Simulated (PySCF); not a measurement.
# One shape, several levels: C2H7N (ethanamine)

Wanted: a comparison of 6 runs (B2PLYP/cc-pVDZ, B3LYP/cc-pVDZ, BHLYP/cc-pVDZ, CAM-B3LYP/cc-pVDZ, TPSS/cc-pVDZ, wB97X/cc-pVDZ) of C2H7N (ethanamine). 

The results are computed with PySCF 2.14.0.

1 further run of the same task is left out (set aside as unsound or not needed).

### 1 The molecule

C2H7N: 10 atoms, total charge 0, spin state singlet. As SMILES, `CCN`. The coordinates come from a PBE0-D4/def2-TZVP relaxation. This is one conformer, not always the lowest.

Bond lengths: C1–C2 1.521 Å, C2–N3 1.454 Å, C1–H4 1.094 Å, C1–H5 1.094 Å, C1–H6 1.094 Å, C2–H7 1.095 Å, C2–H8 1.095 Å, N3–H9 1.013 Å, N3–H10 1.013 Å. Some angles: C1–C2–N3 115.8°, C1–C2–H7 109.6°, C1–C2–H8 109.6°, N3–C2–H7 107.7°, N3–C2–H8 107.7°, C2–C1–H4 111.5°, C2–C1–H5 110.9°, C2–C1–H6 110.9°, C2–N3–H9 110.3°, C2–N3–H10 110.3°.

### 2 A single-point energy at B2PLYP/cc-pVDZ (run 1)

calc.py reads:

```python
from pyscf import gto, dft, mp

mol = gto.Mole()
mol.atom = '''
C     -1.485325     0.931635    -0.984736
C      0.149477    -1.233424    -0.034015
N      2.261624    -0.519486     1.571118
H     -3.029987     0.247365    -2.176209
H     -0.368119     2.265026    -2.102131
H     -2.318694     1.975709     0.593185
H      0.908769    -2.289403    -1.642739
H     -1.019129    -2.575319     1.021208
H      1.633101     0.417629     3.118426
H      3.425507     0.683703     0.641562
'''
mol.unit = 'bohr'
mol.verbose = 4
mol.basis = 'cc-pvdz'
mol.max_memory = 1860
mol.charge = 0
mol.build()

myscf = dft.RKS(mol)
myscf.xc = '0.53*HF + 0.47*B88, 0.73*LYP'
myscf.conv_tol = 1e-10
myscf.grids.level = 5
myscf.kernel()
if not myscf.converged:
    myscf = myscf.newton().run(myscf.mo_coeff, myscf.mo_occ)

pt = mp.MP2(myscf, frozen=3).run()
e_final = myscf.e_tot + 0.27 * pt.e_corr
print('PT2 part  %.8f' % (0.27 * pt.e_corr))
print('E(%s) = %.9f' % ('B2PLYP', e_final))
```

Command:

```bash
$ OMP_NUM_THREADS=1 python calc.py
```

Standard output:

```text
PySCF version 2.14.0

[... 80 lines left out ...]
converged SCF energy = -134.862056606205
[... 1 line left out ...]
******** <class 'pyscf.mp.mp2.RMP2'> ********
nocc = 10, nmo = 74
frozen orbitals 3
E(RMP2) = -135.429308647156  E_corr = -0.567252040951273
E(SCS-RMP2) = -135.42954852919  E_corr = -0.567491922985558
E_corr(same-spin) = -0.130627530179965
E_corr(oppo-spin) = -0.436624510771308
PT2 part  -0.15315805
E(B2PLYP) = -135.015214657
```

Run time: 13 s. Hardware: 1 thread of Arm Neoverse V2, shared host; peak memory 0.38 GiB.

### 3 A single-point energy at B3LYP/cc-pVDZ (run 2)

run.py reads:

```python
from pyscf import gto, dft

mol = gto.M(
    atom='''
C     -0.786000     0.493000    -0.521100
C      0.079100    -0.652700    -0.018000
N      1.196800    -0.274900     0.831400
H     -1.603400     0.130900    -1.151600
H     -0.194800     1.198600    -1.112400
H     -1.227000     1.045500     0.313900
H      0.480900    -1.211500    -0.869300
H     -0.539300    -1.362800     0.540400
H      0.864200     0.221000     1.650200
H      1.812700     0.361800     0.339500
''',
    spin=0,
    charge=0,
    max_memory=1860,
    basis='cc-pvdz',
    verbose=4,
)

myscf = dft.RKS(mol)
myscf.xc = 'b3lyp'
myscf.grids.level = 5
myscf.conv_tol = 1e-10
myscf.kernel()
if not myscf.converged:
    myscf = myscf.newton().run(myscf.mo_coeff, myscf.mo_occ)

e_tot = myscf.e_tot
print('Final energy', e_tot)
```

Command:

```bash
$ OMP_NUM_THREADS=1 python run.py
```

Standard output:

```text
PySCF version 2.14.0

[... 78 lines left out ...]
converged SCF energy = -135.176157234161
Final energy -135.1761572341609
```

It took 13 s on 1 thread of Arm Neoverse V2, shared host; peak memory 0.38 GiB.

Runs 3 to 5 aren't shown in full; the table further down has their settings and results.

### 4 A single-point energy at wB97X/cc-pVDZ (run 6)

calc.py reads:

```python
# CCN
from pyscf import gto, dft

molecule = gto.M(
    atom=[
    ('C', (-0.786000, 0.493000, -0.521100)),
    ('C', (0.079100, -0.652700, -0.018000)),
    ('N', (1.196800, -0.274900, 0.831400)),
    ('H', (-1.603400, 0.130900, -1.151600)),
    ('H', (-0.194800, 1.198600, -1.112400)),
    ('H', (-1.227000, 1.045500, 0.313900)),
    ('H', (0.480900, -1.211500, -0.869300)),
    ('H', (-0.539300, -1.362800, 0.540400)),
    ('H', (0.864200, 0.221000, 1.650200)),
    ('H', (1.812700, 0.361800, 0.339500)),
],
    basis='cc-pvdz',
    charge=0,
    verbose=4,
    max_memory=1860,
    spin=0,
)

myscf = dft.RKS(molecule)
myscf.xc = 'wb97x'
myscf.grids.level = 5
myscf.conv_tol = 1e-10
myscf.kernel()
if not myscf.converged:
    myscf = myscf.newton().run(myscf.mo_coeff, myscf.mo_occ)

e_tot = myscf.e_tot
print(f'total energy: {e_tot:.8f} hartree')
```

Command:

```bash
$ OMP_NUM_THREADS=1 python calc.py
```

Standard output:

```text
PySCF version 2.14.0

[... 77 lines left out ...]
converged SCF energy = -135.139223731928
total energy: -135.13922373 hartree
```

Wall time 17 s (1 thread of Arm Neoverse V2, shared host); peak memory 0.38 GiB.

### 5 All runs side by side

```csv
run,level,frozen core orbitals,energy (Eh),dipole moment (D),HOMO energy (eV),LUMO energy (eV),wall time
1,B2PLYP/cc-pVDZ,3,-135.015215,1.21,-7.97,2.92,13 s
2,B3LYP/cc-pVDZ,–,-135.176157,1.14,-6.23,1.55,13 s
3,BHLYP/cc-pVDZ,–,-135.086770,1.22,-8.00,2.62,13 s
4,CAM-B3LYP/cc-pVDZ,–,-135.094332,1.19,-7.95,2.78,18 s
5,TPSS/cc-pVDZ,–,-135.195246,1.10,-5.05,1.33,28 s
6,wB97X/cc-pVDZ,–,-135.139224,1.22,-9.03,4.07,17 s
```

### 6 What came out

```
            quantity          value
 run 6: total energy  -135.13922 Eh
run 6: dipole moment         1.22 D
  run 6: HOMO energy       -9.03 eV
  run 6: LUMO energy        4.07 eV
run 6: HOMO–LUMO gap       13.10 eV
```

In words: The dipole moment (its size) runs from 1.10 D (TPSS/cc-pVDZ) to 1.22 D (BHLYP/cc-pVDZ). The HOMO–LUMO gap runs from 6.39 eV (TPSS/cc-pVDZ) to 13.10 eV (wB97X/cc-pVDZ). Totals of different functionals can't be ranked against each other. All runs together took 1.7 min, the longest 28 s.
